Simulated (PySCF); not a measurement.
Cartesian coordinates in Å; atom numbers follow the order of the lines, from 1:
```xyz
10

C    -1.111   -0.379    0.067
C    -0.161    0.805    0.011
N     1.207    0.430   -0.124
C     2.006   -0.460   -0.138
O     2.865   -1.257   -0.168
H    -2.149   -0.033    0.176
H    -1.044   -0.980   -0.852
H    -0.875   -1.031    0.922
H    -0.424    1.465   -0.832
H    -0.265    1.422    0.920
```

Geometry: PBE0-D3(BJ)/def2-SVP; GIAO shifts from PySCF 2.14.0 with density-fitted response routines, gas phase, non-relativistic, averaged over equivalent atoms.

At PBE0/pcSseg-2 (250 basis functions, 19 s wall time on 1 thread of an Arm Neoverse V2, shared host):
```tsv
atoms	δ (ppm)
C4	125.8
C2	39.9
C1	20.2
N3	45.1
O5	128.7
H9/H10	3.21
H6/H7/H8	1.29
```

Shifts are taken against calculated references (same method and geometry level): 13C (σ = 184.13 ppm) and 1H (σ = 31.25 ppm) vs TMS; NH3 for 15N (σ = 261.69 ppm); 17O (σ = 328.15 ppm) vs H2O.

Estimate the result of repeating the calculation with KT3/pcSseg-2.

## Answers


```csv
atoms,δ at KT3/pcSseg-2,change
C4,114.9,-10.9
C2,42.7,+2.8
C1,21.1,+0.9
N3,43.0,-2.1
O5,122.9,-5.8
H9/H10,3.36,+0.15
H6/H7/H8,1.32,+0.03
```

Scale: TMS for 13C (σ = 181.31 ppm), 1H (σ = 31.35 ppm); NH3 for 15N (σ = 258.71 ppm); 17O (σ = 323.80 ppm) vs H2O (reference shieldings calculated alike).

The largest change is at C4 (central carbon of a heterocumulene). Cost: 250 basis functions, 27 s wall time on 1 thread of an Arm Neoverse V2, shared host. The order of the carbon signals is the same at both levels.

Experimental scales use liquid or dissolved standards, which lie at an offset from isolated NH3 (liquid NH3: subtract about 20 ppm) and H2O (liquid H2O: subtract about 36 ppm).
